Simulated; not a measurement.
Input file:

```yaml
crystal:
  periodic: [false, false, false]
  atoms:
    - {symbol: C, position_ang: [0.000000, -0.329717, 1.708835]}
    - {symbol: Ge, position_ang: [0.000000, 0.104328, 0.002227]}
    - {symbol: N, position_ang: [0.000000, -0.265212, -1.671357]}
    - {symbol: H, position_ang: [0.000000, 0.095735, 2.702665]}
basis:
  gaussian: {orbitals: cc-pVDZ}
magnetization: {spin_polarized: false}
correlation: {method: ccsd_t, electrons: all}
scf: {lower_state_search: full}
```

```sh
$ dft run in.yaml --threads 1 --pin off --events-out ev --progress --plain --max-ram 2393MiB
```

Task: Roughly how long does this take on 1 thread of Arm Neoverse V2, shared host, and how much host memory?

Result: 26 s wall and 0.19 GiB.

```
642 factors; integrals over basis functions are off by at most 5.8e-4 eV
mean field evaluation 1: about -58985.3762 eV, gradient 4.7e1 eV
mean field evaluation 2: about -58985.3842 eV, gradient 4.7e1 eV
mean field evaluation 4: about -58991.7425 eV, gradient 6.8e0 eV
mean field evaluation 8: about -58992.2593 eV, gradient 7.6e-1 eV
mean field evaluation 16: about -58985.3771 eV, gradient 4.7e1 eV
mean field evaluation 32: about -58992.2934 eV, gradient 5.9e-4 eV
mean field evaluation 64: about -58985.9636 eV, gradient 2.3e1 eV
mean field evaluation 96: about -58992.2828 eV, gradient 1.8e-1 eV
mean field evaluation 128: about -58992.0376 eV, gradient 2.2e-3 eV
mean field evaluation 160: about -58969.1372 eV, gradient 4.1e1 eV
...
cycle   4  -12.18167490 eV  change   -1.9e-2 eV  update   2.1e-2
cycle   5  -12.18691135 eV  change   -5.2e-3 eV  update   1.1e-2
cycle   6  -12.18614675 eV  change    7.6e-4 eV  update   5.9e-3
cycle   7  -12.18851176 eV  change   -2.4e-3 eV  update   3.7e-3
cycle   8  -12.19375868 eV  change   -5.2e-3 eV  update   2.3e-3
cycle   9  -12.19482078 eV  change   -1.1e-3 eV  update   1.2e-3
cycle  10  -12.19415640 eV  change    6.6e-4 eV  update   5.6e-4
cycle  11  -12.19421104 eV  change   -5.5e-5 eV  update   2.4e-4
cycle  12  -12.19427517 eV  change   -6.4e-5 eV  update   1.2e-4
cycle  13  -12.19424910 eV  change    2.6e-5 eV  update   4.8e-5
perturbative correction -1.00238468 eV, -0.0368369576 hartree
WARN: the results are in doubt because among natural orbitals full CI differs from the method by -0.118 eV
Total energy: -59005.49001890 eV, -2168.4117628368 hartree
In doubt: among natural orbitals full CI differs from the method by -0.118 eV
```
